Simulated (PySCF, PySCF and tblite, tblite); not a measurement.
**C₄H₅F: conformers and averaged spectra**

Aim: find the conformers of C₄H₅F (`C#CCCF`), weigh them, and average their properties.

Computed with tblite 0.8.0 (tight binding) and PySCF 2.14.0 (DFT, with response routines of our own); each step states its level. Atoms count from 0 throughout.

### 1 The starting structure

10 atoms, charge 0, multiplicity 1; geometry from: MMFF94s geometry.

Bonds of the start (Å): C0–C1 1.21, C0–H5 1.05, C1–C2 1.46, C2–C3 1.54, C2–H6 1.10, C2–H7 1.10, C3–F4 1.37, C3–H8 1.09, C3–H9 1.08.

### 2 GFN2-xTB relaxation, conformer 1

Job settings and geometry (Å):

```
{"job": {"xc": "GFN2-xTB", "basis": "xTB", "kind": "relax"}, "charge": 0, "multiplicity": 1}
C      2.325400    -0.174600    -0.127700
C      1.138500    -0.329400     0.060800
C     -0.281600    -0.541400     0.318400
C     -1.124600     0.602300    -0.265600
F     -2.438800     0.347100     0.008100
H      3.354300    -0.032100    -0.302700
H     -0.618300    -1.482900    -0.129300
H     -0.477400    -0.615700     1.395000
H     -0.861000     1.553700     0.198000
H     -1.007600     0.677400    -1.337500
```

On the command line:

```sh
> OMP_NUM_THREADS=1 python ens_run.py task.json out
```

This one command runs the whole study; its stages follow in the order run.

What it wrote:

```text
step      E/eV     max force
  0    -429.07569    1.532
  1    -429.04498    3.709
  2    -429.09660    0.252
  3    -429.09944    0.161
  4    -429.10403    0.142
  5    -429.10493    0.104
  6    -429.10562    0.051
  7    -429.10577    0.051
  8    -429.10595    0.038
  9    -429.10595    0.038
 10    -429.10601    0.032
 11    -429.10608    0.108
 12    -429.10614    0.085
 13    -429.10621    0.042
 14    -429.10631    0.025
 15    -429.10637    0.036
 16    -429.10642    0.026
 17    -429.10646    0.021
 18    -429.10650    0.027
 19    -429.10653    0.028
 20    -429.10657    0.019
 21    -429.10661    0.018
 22    -429.10666    0.021
 23    -429.10672    0.031
 24    -429.10680    0.032
 25    -429.10686    0.024
 26    -429.10690    0.016
 27    -429.10692    0.009
 28    -429.10693    0.008
 29    -429.10693    0.006
 30    -429.10694    0.003
```

Hardware: 1 thread of Arm Neoverse V1, shared host.

The energy fell by 0.031 eV, and the atoms moved 0.03 Å (root mean square).

**GFN2-xTB relaxation, conformer 2**

Job settings and geometry (Å):

```
{"job": {"xc": "GFN2-xTB", "basis": "xTB", "kind": "relax"}, "charge": 0, "multiplicity": 1}
C      2.170800    -0.217800    -0.748300
C      1.106400     0.190700    -0.336700
C     -0.164900     0.679600     0.193000
C     -1.225100    -0.406700     0.230800
F     -0.927600    -1.288200     1.248600
H      3.090800    -0.575200    -1.117600
H     -0.026800     1.097700     1.190500
H     -0.522800     1.499200    -0.451300
H     -2.204300     0.004600     0.460900
H     -1.287600    -0.979200    -0.692400
```

What it wrote:

```text
step      E/eV     max force
  0    -429.03544    1.597
  1    -428.99976    3.977
  2    -429.05926    0.235
  3    -429.06187    0.155
  4    -429.06577    0.153
  5    -429.06680    0.120
  6    -429.06756    0.053
  7    -429.06767    0.038
  8    -429.06767    0.038
  9    -429.06772    0.034
 10    -429.06789    0.092
 11    -429.06785    0.165
 12    -429.06798    0.026
 13    -429.06802    0.022
 14    -429.06813    0.055
 15    -429.06819    0.042
 16    -429.06823    0.016
 17    -429.06826    0.017
 18    -429.06828    0.028
 19    -429.06831    0.024
 20    -429.06834    0.016
 21    -429.06839    0.024
 22    -429.06844    0.034
 23    -429.06849    0.028
 24    -429.06853    0.019
 25    -429.06856    0.014
 26    -429.06857    0.014
 27    -429.06859    0.012
 28    -429.06859    0.006
 29    -429.06860    0.006
 30    -429.06860    0.007
 31    -429.06860    0.007
 32    -429.06860    0.005
 33    -429.06861    0.004
```

Gain 0.033 eV; displacement 0.03 Å root mean square.

### 3 DFT optimisation, start 1: PBE0-D3(BJ)/def2-SVP

Job settings and geometry (Å):

```
{"job": {"kind": "geom", "xc": "PBE0", "basis": "def2-SVP", "d3": "d3bj", "grid": 1, "maxiter": 40}, "charge": 0, "multiplicity": 1}
C      2.291080    -0.161522    -0.134090
C      1.127984    -0.344338     0.077154
C     -0.283418    -0.553333     0.324060
C     -1.106506     0.594598    -0.256725
F     -2.441585     0.382739    -0.012055
H      3.313860    -0.013740    -0.312580
H     -0.599625    -1.494601    -0.134594
H     -0.461557    -0.618351     1.401245
H     -0.843932     1.550620     0.208301
H     -0.987419     0.662583    -1.343139
```

What it wrote:

```text
step      E/eV     max force
  0     -6931.36721   1.2666
  1     -6931.41165   0.1841
  2     -6931.41235   0.0932
  3     -6931.41286   0.0351
  4     -6931.41291   0.0132
```

Wall time 12 s (1 thread of Arm Neoverse V1, shared host); peak memory 0.36 GiB.

The energy fell by 0.046 eV, and the atoms moved 0.02 Å (root mean square).

### 4 DFT optimisation, start 2: PBE0-D3(BJ)/def2-SVP

Job settings and geometry (Å):

```
{"job": {"kind": "geom", "xc": "PBE0", "basis": "def2-SVP", "d3": "d3bj", "grid": 1, "maxiter": 40}, "charge": 0, "multiplicity": 1}
C      2.138438    -0.223213    -0.743660
C      1.106809     0.209766    -0.321093
C     -0.160644     0.698514     0.185428
C     -1.212424    -0.408955     0.236988
F     -0.923120    -1.306174     1.234451
H      3.050359    -0.589948    -1.109158
H     -0.016580     1.101222     1.191849
H     -0.527718     1.497195    -0.464390
H     -2.201796     0.002294     0.466141
H     -1.244441    -0.976047    -0.699084
```

What it wrote:

```text
step      E/eV     max force
  0     -6931.31824   1.2742
  1     -6931.37250   0.2895
  2     -6931.36544   0.3344
  3     -6931.37547   0.0536
  4     -6931.37623   0.0450
  5     -6931.37636   0.0282
  6     -6931.37637   0.0071
```

Wall time 17 s (1 thread of Arm Neoverse V1, shared host); peak memory 0.37 GiB.

Gain 0.058 eV; displacement 0.08 Å root mean square.

### 5 Shieldings, conformer 1: PBE0/pcSseg-2

Job settings and geometry (Å):

```
{"job": {"xc": "PBE0", "basis": "pcSseg-2", "kind": "nmr", "pop": true}, "charge": 0, "multiplicity": 1}
C      2.307159    -0.162142    -0.138006
C      1.132247    -0.354331     0.081910
C     -0.290819    -0.542084     0.320749
C     -1.123673     0.593938    -0.254217
F     -2.449336     0.356433    -0.007922
H      3.352946    -0.004507    -0.326698
H     -0.627298    -1.492320    -0.126812
H     -0.486387    -0.616579     1.403692
H     -0.837681     1.553631     0.207936
H     -0.968274     0.672616    -1.343056
```

What it wrote:

```text
coarse grid: 8536 points
cycle   1  E = -254.9572968896  dE =  4.945e-01  |g| = 5.278e-01  |ddm| = 2.268e+00
cycle   2  E = -254.9339433288  dE =  2.335e-02  |g| = 6.767e-01  |ddm| = 1.040e+00
cycle   3  E = -255.0067591919  dE = -7.282e-02  |g| = 9.948e-02  |ddm| = 6.451e-01
cycle   4  E = -255.0081881656  dE = -1.429e-03  |g| = 4.733e-02  |ddm| = 9.420e-02
cycle   5  E = -255.0086451511  dE = -4.570e-04  |g| = 2.071e-02  |ddm| = 4.637e-02
cycle   6  E = -255.0087445805  dE = -9.943e-05  |g| = 3.113e-03  |ddm| = 2.319e-02
cycle   7  E = -255.0087469327  dE = -2.352e-06  |g| = 5.470e-04  |ddm| = 4.930e-03
final grid: 83296 points
cycle   8  E = -255.0119436082  dE = -7.491e-05  |g| = 5.921e-03  |ddm| = 6.072e-02
cycle   9  E = -255.0119400282  dE =  3.580e-06  |g| = 7.591e-03  |ddm| = 1.176e-02
cycle  10  E = -255.0119512032  dE = -1.118e-05  |g| = 1.499e-03  |ddm| = 5.264e-03
cycle  11  E = -255.0119515915  dE = -3.882e-07  |g| = 6.026e-04  |ddm| = 1.963e-03
cycle  12  E = -255.0119516696  dE = -7.814e-08  |g| = 2.330e-04  |ddm| = 5.977e-04
cycle  13  E = -255.0119516808  dE = -1.120e-08  |g| = 2.147e-05  |ddm| = 1.836e-04
cycle  14  E = -255.0119516809  dE = -7.645e-11  |g| = 6.331e-06  |ddm| = 2.693e-05
converged SCF energy = -255.0119516809

GIAO shielding tensors (ppm)
atom      isotropic    diamagn.    paramagn.     s11        s22        s33       span
  0 C      106.906     265.682    -158.776     30.050     35.147    255.521    225.471
  1 C      100.525     258.666    -158.141      1.417      5.279    294.879    293.462
  2 C      160.610     243.802     -83.192    139.848    162.528    179.454     39.605
  3 C       99.174     237.987    -138.813     61.510     75.612    160.399     98.889
  4 F      409.224     463.744     -54.520    380.628    390.103    456.940     76.312
  5 H       29.570      32.744      -3.174     24.542     24.605     39.562     15.020
  6 H       28.659      28.403       0.256     24.340     28.012     33.625      9.285
  7 H       28.654      28.449       0.205     24.340     27.993     33.628      9.288
  8 H       26.898      29.015      -2.117     23.103     27.994     29.598      6.495
  9 H       26.906      29.001      -2.094     23.094     28.010     29.614      6.520
```

Run time: 21 s. Hardware: 1 thread of Arm Neoverse V1, shared host; peak memory 0.99 GiB.

In short: HOMO -8.00 eV, LUMO 0.55 eV; dipole 1.15 D.

### 6 Single-point energy, conformer 1: PBE0/def2-TZVP

The job, as its differences from that of step 5:

```diff
@@ -1,2 +1,2 @@
-{"job": {"xc": "PBE0", "basis": "pcSseg-2", "kind": "nmr", "pop": true}, "charge": 0, "multiplicity": 1}
+{"job": {"xc": "PBE0", "basis": "def2-TZVP", "kind": "sp"}, "charge": 0, "multiplicity": 1}
 C      2.307159    -0.162142    -0.138006
```

What it wrote:

```text
coarse grid: 8536 points
cycle   1  E = -254.9644588063  dE =  4.990e-01  |g| = 5.196e-01  |ddm| = 3.300e+00
cycle   2  E = -254.9414871520  dE =  2.297e-02  |g| = 6.728e-01  |ddm| = 2.816e+00
cycle   3  E = -255.0134532793  dE = -7.197e-02  |g| = 9.613e-02  |ddm| = 1.930e+00
cycle   4  E = -255.0147803916  dE = -1.327e-03  |g| = 4.907e-02  |ddm| = 1.137e-01
cycle   5  E = -255.0152695423  dE = -4.892e-04  |g| = 2.152e-02  |ddm| = 3.865e-02
cycle   6  E = -255.0153770808  dE = -1.075e-04  |g| = 2.764e-03  |ddm| = 1.983e-02
cycle   7  E = -255.0153789146  dE = -1.834e-06  |g| = 5.448e-04  |ddm| = 4.499e-03
final grid: 83296 points
cycle   8  E = -255.0116183320  dE = -4.949e-05  |g| = 5.804e-03  |ddm| = 1.037e-01
cycle   9  E = -255.0116154223  dE =  2.910e-06  |g| = 7.125e-03  |ddm| = 1.150e-02
cycle  10  E = -255.0116254297  dE = -1.001e-05  |g| = 1.513e-03  |ddm| = 7.974e-03
cycle  11  E = -255.0116258327  dE = -4.030e-07  |g| = 5.262e-04  |ddm| = 2.467e-03
cycle  12  E = -255.0116258913  dE = -5.856e-08  |g| = 2.068e-04  |ddm| = 5.045e-04
cycle  13  E = -255.0116259003  dE = -9.020e-09  |g| = 1.951e-05  |ddm| = 3.512e-04
cycle  14  E = -255.0116259003  dE = -6.702e-11  |g| = 6.431e-06  |ddm| = 4.574e-05
converged SCF energy = -255.0116259003
```

Run time: 5.3 s. Hardware: 1 thread of Arm Neoverse V1, shared host; peak memory 0.74 GiB.

This run: HOMO -7.98 eV, LUMO 0.77 eV; dipole 1.09 D.

### 7 Shieldings, conformer 2: PBE0/pcSseg-2

Job settings and geometry (Å):

```
{"job": {"xc": "PBE0", "basis": "pcSseg-2", "kind": "nmr", "pop": false}, "charge": 0, "multiplicity": 1}
C      2.183946    -0.218075    -0.722171
C      1.119288     0.189075    -0.315316
C     -0.170719     0.668267     0.162155
C     -1.231631    -0.414469     0.257855
F     -0.868462    -1.359295     1.176640
H      3.130524    -0.580491    -1.077731
H     -0.047478     1.132589     1.155371
H     -0.542952     1.460951    -0.509763
H     -2.191255     0.032925     0.569841
H     -1.372378    -0.906823    -0.719409
```

What it wrote:

```text
coarse grid: 8536 points
cycle   1  E = -254.9528357138  dE =  5.021e-01  |g| = 5.421e-01  |ddm| = 2.220e+00
cycle   2  E = -254.9220634444  dE =  3.077e-02  |g| = 7.176e-01  |ddm| = 1.010e+00
cycle   3  E = -255.0069424527  dE = -8.488e-02  |g| = 9.591e-02  |ddm| = 6.091e-01
cycle   4  E = -255.0082535406  dE = -1.311e-03  |g| = 4.422e-02  |ddm| = 9.552e-02
cycle   5  E = -255.0086240925  dE = -3.706e-04  |g| = 2.204e-02  |ddm| = 4.587e-02
cycle   6  E = -255.0087366997  dE = -1.126e-04  |g| = 3.514e-03  |ddm| = 2.322e-02
cycle   7  E = -255.0087396689  dE = -2.969e-06  |g| = 3.664e-04  |ddm| = 5.069e-03
final grid: 83296 points
cycle   8  E = -255.0104886912  dE = -7.264e-05  |g| = 5.740e-03  |ddm| = 5.551e-02
cycle   9  E = -255.0104864636  dE =  2.228e-06  |g| = 6.813e-03  |ddm| = 1.250e-02
cycle  10  E = -255.0104962072  dE = -9.744e-06  |g| = 1.561e-03  |ddm| = 5.631e-03
cycle  11  E = -255.0104966705  dE = -4.633e-07  |g| = 5.473e-04  |ddm| = 1.860e-03
cycle  12  E = -255.0104967348  dE = -6.431e-08  |g| = 2.208e-04  |ddm| = 5.273e-04
cycle  13  E = -255.0104967442  dE = -9.383e-09  |g| = 2.436e-05  |ddm| = 1.480e-04
cycle  14  E = -255.0104967443  dE = -9.800e-11  |g| = 6.086e-06  |ddm| = 2.887e-05
converged SCF energy = -255.0104967443

GIAO shielding tensors (ppm)
atom      isotropic    diamagn.    paramagn.     s11        s22        s33       span
  0 C      107.512     265.899    -158.387     31.248     36.461    254.828    223.579
  1 C       97.368     257.511    -160.143     -4.372      3.255    293.220    297.592
  2 C      159.603     244.637     -85.035    146.962    159.927    171.919     24.956
  3 C       99.225     234.953    -135.728     65.515     81.267    150.892     85.377
  4 F      415.638     466.537     -50.899    381.872    412.247    452.795     70.922
  5 H       29.527      32.775      -3.248     24.513     24.641     39.428     14.915
  6 H       28.516      28.429       0.087     23.950     27.642     33.956     10.006
  7 H       29.018      28.469       0.549     23.903     28.071     35.079     11.175
  8 H       26.921      27.584      -0.663     22.771     27.106     30.887      8.116
  9 H       26.827      28.575      -1.748     22.946     26.782     30.754      7.808
```

Run time: 19 s. Hardware: 1 thread of Arm Neoverse V1, shared host; peak memory 1.1 GiB.

Key values: HOMO -7.86 eV, LUMO 0.36 eV; dipole 1.94 D.

(Continued in part 2 of 2.)
